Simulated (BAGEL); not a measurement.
# One shape, several levels: doublet [OF2]+

Aim: a comparison of 3 runs (UHF/STO-3G, ROHF/cc-pVTZ, CASPT2(19,12)/6-31G*) of doublet [OF2]+. 

The results are computed with BAGEL 1.2.2.

2 further runs of the same task are left out: 2 that didn't finish.

### 1 The system as given

[OF2]+: 3 atoms, total charge +1, spin state doublet. SMILES of the parent species: `FOF`. The shape is that of a PBE0-D4/def2-TZVP optimisation. That shape belongs to the parent species and isn't relaxed for this state.

Bond lengths: F1–O2 1.381 Å, O2–F3 1.381 Å. Angles: F1–O2–F3 103.9°.

### 2 A single-point energy at UHF/STO-3G (density fitting with cc-pvqz-jkfit) (run 1)

input.json

```json
{ "bagel" : [

{
  "title" : "molecule",
  "basis" : "sto-3g",
  "df_basis" : "cc-pvqz-jkfit",
  "angstrom" : true,
  "geometry" : [
    { "atom" : "F", "xyz" : [    0.953290,   -0.339960,    0.488270 ] },
    { "atom" : "O", "xyz" : [    0.000520,    0.563910,    0.062040 ] },
    { "atom" : "F", "xyz" : [   -0.953810,   -0.223960,   -0.550310 ] }
  ]
},
{ "title" : "uhf", "charge" : 1, "nopen" : 1 },
{ "title" : "print", "file" : "orbitals.molden", "orbitals" : true }

]}
```

Started as:

```bash
$ BAGEL_NUM_THREADS=1 BAGEL input.json > input.out
```

Log:

```text
* using 1 threads per process

  ===============================================================
  ===============================================================

  *** Geometry ***

  { "atom" : "F", "xyz" : [      1.801457,     -0.642431,      0.922697 ] },
  { "atom" : "O", "xyz" : [      0.000983,      1.065635,      0.117239 ] },
  { "atom" : "F", "xyz" : [     -1.802440,     -0.423223,     -1.039935 ] },

  Number of auxiliary basis functions:      318

  Since a DF basis is specified, we compute 2- and 3-index integrals:
    o Being stored without compression. Storage requirement is 0.001 GB

  Number of basis functions:       15
  Number of electrons      :       26

    * METHOD: MOLECULE                             0.06

  *** Open-shell HF ***

  === Nuclear Repulsion ===
    74.8993263290

      * DIIS with orbital gradients will be used.

  === UHF iteration (sto-3g) ===
      0       -269.21785825          0.12447747           0.01
      1       -269.33148925          0.08324480           0.01
      2       -269.38640595          0.06263604           0.01
      3       -269.42891489          0.01194392           0.01
      4       -269.44197122          0.00535427           0.01
      5       -269.44640784          0.00255678           0.01
      6       -269.44666925          0.00178760           0.01
      7       -269.44746027          0.00034993           0.01
      8       -269.44813661          0.00080876           0.01
      9       -269.44876094          0.00009331           0.01
     10       -269.44975385          0.00022076           0.01
     11       -269.44959829          0.00023279           0.01
     12       -269.44975850          0.00005709           0.01
     13       -269.44982707          0.00017862           0.01
     14       -269.44979640          0.00023124           0.01
     15       -269.44987405          0.00003527           0.01
     16       -269.44987433          0.00001372           0.01
     17       -269.44988001          0.00000858           0.01
     18       -269.44987991          0.00000242           0.01
     19       -269.44988011          0.00000109           0.01
     20       -269.44988014          0.00000059           0.01
     21       -269.44988014          0.00000027           0.01
     22       -269.44988014          0.00000023           0.01
     23       -269.44988014          0.00000007           0.01
     24       -269.44988014          0.00000005           0.01
     25       -269.44988014          0.00000002           0.01
     26       -269.44988014          0.00000002           0.01
     27       -269.44988014          0.00000001           0.01
    * SCF iteration converged.

    * S^2 (UHF) is 0.9277

    * Permanent dipole moment:
           (   -0.000121,    -0.132179,    -0.014541) a.u.

    * METHOD: UHF                                  0.19

    * METHOD: PRINT                                0.00

  ===============================================================
```

It took 0.41 s on 1 thread of Arm Neoverse V2, shared host.

### 3 The energy at ROHF/cc-pVTZ (density fitting with cc-pvqz-jkfit) (run 2)

hf.json

```json
{ "bagel" : [

{
  "title" : "molecule",
  "basis" : "cc-pvtz.json",
  "df_basis" : "cc-pvqz-jkfit",
  "angstrom" : true,
  "geometry" : [
    { "atom" : "F", "xyz" : [       0.953290,      -0.339960,       0.488270 ] },
    { "atom" : "O", "xyz" : [       0.000520,       0.563910,       0.062040 ] },
    { "atom" : "F", "xyz" : [      -0.953810,      -0.223960,      -0.550310 ] }
  ]
},

{
  "title" : "rohf",
  "charge" : 1,
  "nopen" : 1
},

{
  "title" : "print",
  "file" : "orbitals.molden",
  "orbitals" : true
}

]}
```

The basis set cc-pVTZ is read from a file made from the Basis Set Exchange's data (not shown).

Started as:

```bash
$ BAGEL_NUM_THREADS=1 BAGEL hf.json > hf.out
```

Log:

```text
* using 1 threads per process

  ===============================================================
  ===============================================================

  *** Geometry ***

  { "atom" : "F", "xyz" : [      1.801457,     -0.642431,      0.922697 ] },
  { "atom" : "O", "xyz" : [      0.000983,      1.065635,      0.117239 ] },
  { "atom" : "F", "xyz" : [     -1.802440,     -0.423223,     -1.039935 ] },

  Number of auxiliary basis functions:      318

  Since a DF basis is specified, we compute 2- and 3-index integrals:
    o Being stored without compression. Storage requirement is 0.021 GB

  Number of basis functions:       90
  Number of electrons      :       26

    * METHOD: MOLECULE                             0.10

  *** Open-shell HF ***

  === Nuclear Repulsion ===
    74.8993263290

      * DIIS with orbital gradients will be used.

  === ROHF iteration (cc-pvtz.json) ===
      0       -272.67574241          0.07224489           0.06
      1       -272.53343502          0.08424438           0.06
      2       -272.47217886          0.08785568           0.06
      3       -273.06885937          0.00554843           0.06
      4       -273.07685099          0.00379933           0.06
      5       -273.08200506          0.00221851           0.06
      6       -273.08475096          0.00088556           0.06
      7       -273.08551875          0.00014425           0.06
      8       -273.08545682          0.00005223           0.06
      9       -273.08547748          0.00002053           0.06
     10       -273.08547856          0.00000604           0.06
     11       -273.08548083          0.00000240           0.06
     12       -273.08548038          0.00000082           0.06
     13       -273.08548052          0.00000022           0.06
     14       -273.08548047          0.00000006           0.06
     15       -273.08548047          0.00000003           0.06
     16       -273.08548047          0.00000001           0.06
     17       -273.08548047          0.00000001           0.06
    * SCF iteration converged.

    * S^2 (ROHF) is 0.7500

    * Permanent dipole moment:
           (   -0.000343,    -0.374693,    -0.041221) a.u.

    * METHOD: ROHF                                 1.19

    * METHOD: PRINT                                0.01

  ===============================================================
```

Run time: 1.5 s. Hardware: 1 thread of Arm Neoverse V2, shared host.

### 4 A single-point energy at CASPT2(19,12)/6-31G(d) (density fitting with cc-pvqz-jkfit, spherical functions) (run 3)

calc.json

```json
{ "bagel": [

{
  "title": "molecule",
  "basis": "6-31gs.json",
  "df_basis": "cc-pvqz-jkfit",
  "angstrom": "true",
  "geometry": [
    { "atom": "F", "xyz": [    0.953290,   -0.339960,    0.488270 ] },
    { "atom": "O", "xyz": [    0.000520,    0.563910,    0.062040 ] },
    { "atom": "F", "xyz": [   -0.953810,   -0.223960,   -0.550310 ] }
  ]
},
{ "title": "hf", "charge": 2 },
{ "title": "casscf", "nstate": 1, "nact": 12, "nclosed": 3, "charge": 1, "nspin": 1, "maxiter": 200, "natocc": "true" },
{ "title": "print", "file": "orbitals.molden", "orbitals": "true" },
{ "title": "smith", "method": "caspt2", "ms": "true", "xms": "true", "sssr": "true", "shift": 0.0, "ncore": 3 }

]}
```

The basis set 6-31G* is read from a file made from the Basis Set Exchange's data (not shown).

Started as:

```bash
$ BAGEL_NUM_THREADS=1 BAGEL calc.json > calc.out
```

Log:

```text
* using 1 threads per process

  ===============================================================
  ===============================================================

  *** Geometry ***

  { "atom" : "F", "xyz" : [      1.801457,     -0.642431,      0.922697 ] },
  { "atom" : "O", "xyz" : [      0.000983,      1.065635,      0.117239 ] },
  { "atom" : "F", "xyz" : [     -1.802440,     -0.423223,     -1.039935 ] },

  Number of auxiliary basis functions:      318

  Since a DF basis is specified, we compute 2- and 3-index integrals:
    o Being stored without compression. Storage requirement is 0.004 GB

  Number of basis functions:       42
  Number of electrons      :       26

    * METHOD: MOLECULE                             0.07

  *** RHF ***

[... 11 lines left out ...]
    * SCF iteration converged.
[... 1 line left out ...]
    * Permanent dipole moment:
[... 22 lines left out ...]
    * Second-order optimization converged. *
[... 29 lines left out ...]
     * ci vector, state   0, <S^2> = 0.7500
[... 18 lines left out ...]
    * METHOD: CASSCF                               8.58

    * METHOD: PRINT                                0.00

  === SMITH program ===

    * freezing 3 orbitals

    * Approximate memory requirement for SMITH calulation per MPI process:
      o Storage requirement for T-amplitude, lambda, and residual is 0.00 GB
      o Storage requirement for MO integrals is 0.00 GB
    * Calculating and saving rdm4f

    * Zeroth order energy : state  0      -25.6893912291

    * CASPT2 iteration is performed using redundant basis

      ---- iteration ----

        0    -0.38400974     0.00744390      1.15
        1    -0.38458604     0.00029339      1.13
        2    -0.38458794     0.00001548      1.13
        3    -0.38458794     0.00000091      1.13

      -------------------

    * CASPT2 energy : state  0     -273.5317532960
        reference weight              0.9153204457

    * METHOD: SMITH                               43.39

  ===============================================================
```

Wall time 53 s (1 thread of Arm Neoverse V2, shared host); peak memory 3.6 GiB.

### 5 The series

```tsv
run	level	iteration cap	active rule	energy (Eh)	⟨S²⟩	wall time
1	UHF/STO-3G (density fitting with cc-pvqz-jkfit)	–	–	-269.449880	0.928	0.41 s
2	ROHF/cc-pVTZ (density fitting with cc-pvqz-jkfit)	–	–	-273.085480	0.750	1.5 s
3	CASPT2(19,12)/6-31G* (density fitting with cc-pvqz-jkfit, spherical functions)	200	valence	-273.531753	–	53 s
```

### 6 What came out

| quantity | value |
| --- | --- |
| run 3: total energy | -273.53175 Eh |

What this shows: In run 1 the basis is minimal, so the values are rough. Spin contamination of the reference: run 1 ⟨S²⟩ = 0.93. All runs together took 54 s, the longest 53 s.
